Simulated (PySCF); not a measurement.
## `CCC#P` (C3H5P): removing and adding an electron

Molecule: `CCC#P` (C3H5P). Numbering: `[CH3:1][CH2:2][C:3]#[P:4]`

Level of theory: CAM-B3LYP-D3(BJ)/ma-def2-TZVP single points in PySCF, grid level 2; every species was optimised with PBE-D3(BJ)/def2-SVP. The prefix ma- adds one diffuse s and one diffuse p function on all atoms but H. Zero-point and thermal terms (298.15 K, 1 bar) come from unscaled PBE-D3(BJ)/def2-SVP harmonic frequencies, with soft modes damped to free rotors in the entropy.

Frontier levels of the parent: HOMO -8.61 eV, LUMO -0.14 eV.

Oxidation to the radical cation:
| Item | Value |
| --- | --- |
| Vertical ionisation energy (electronic) | 9.57 eV |
| Adiabatic ionisation energy (with zero-point energy) | 9.43 eV |
| Adiabatic, electronic part | 9.53 eV |
| Vertical gap at the product's structure | 9.21 eV |
| Inner reorganisation energy (four-point) | 362 meV |
| Relaxation of product / of parent | 36 / 325 meV |
| ⟨S²⟩ of the product | 0.753 |
| Largest spin populations | P4 0.54, C3 0.34 |
| Largest changes of atomic charge | P4 0.51, C3 0.23, H (on C2) 0.08, H (on C2) 0.08 |
| Distances that move most (Å) | C3–P4 1.565 → 1.618; C2–C3 1.461 → 1.415; C2–H 1.114 → 1.134; C2–H 1.114 → 1.134 |
| Potential in water | 6.93 V absolute, 2.51 V against Fc+/Fc computed at 4.41 V (solvation -8 → -246 kJ/mol) |

Reduction to the radical anion:
| Item | Value |
| --- | --- |
| Vertical electron affinity (electronic) | -0.48 eV |
| Adiabatic electron affinity (with zero-point energy) | -0.33 eV |
| Adiabatic, electronic part | -0.41 eV |
| Vertical gap at the product's structure | 0.61 eV |
| ⟨S²⟩ of the product | 0.758 |
| Largest spin populations | P4 0.49, C3 0.42 |
| Largest changes of atomic charge | P4 -0.54, C3 -0.26, H (on C2) -0.09 |
| Distances that move most (Å) | C3–P4 1.565 → 1.644; C2–C3 1.461 → 1.492; C2–H 1.114 → 1.134; C1–H 1.108 → 1.117 |
| Potential in water | 2.09 V absolute, -2.33 V against Fc+/Fc computed at 4.41 V (solvation -8 → -239 kJ/mol) |

Solvents are IEF-PCM continua (electrostatics only, gas-phase structures); absolute potentials refer to an electron at rest in vacuum. Fc+/Fc in water, 4.41 V, is CAM-B3LYP-D3(BJ)/ma-def2-TZVP on PBE0-D3(BJ)/def2-SVP structures with GFN2-xTB thermal terms. Benchmark calculations put it near 5.0 V in acetonitrile and DMSO, so it is about 0.6 V low, and the value against it can read up to that much too high.

Note: structures of the anions come from def2-SVP, which lacks diffuse functions; the gas-phase radical anion comes out unbound at this level, so its gas-phase values hang on the basis; the split of the reorganisation energy is sensitive to the structures, which come from another level (PBE-D3(BJ)/def2-SVP); a negative vertical affinity means that the electron isn't bound at that structure, so the value and what is derived from it hang on the basis.

Differences come from unrounded values, so a last digit can differ from that of the printed terms.

The PySCF run behind this (9 atoms in its input) took 13 min of wall time on one thread of Intel Xeon at 2.7 GHz, with a peak memory of 0.7 GiB. The host was shared with other jobs.
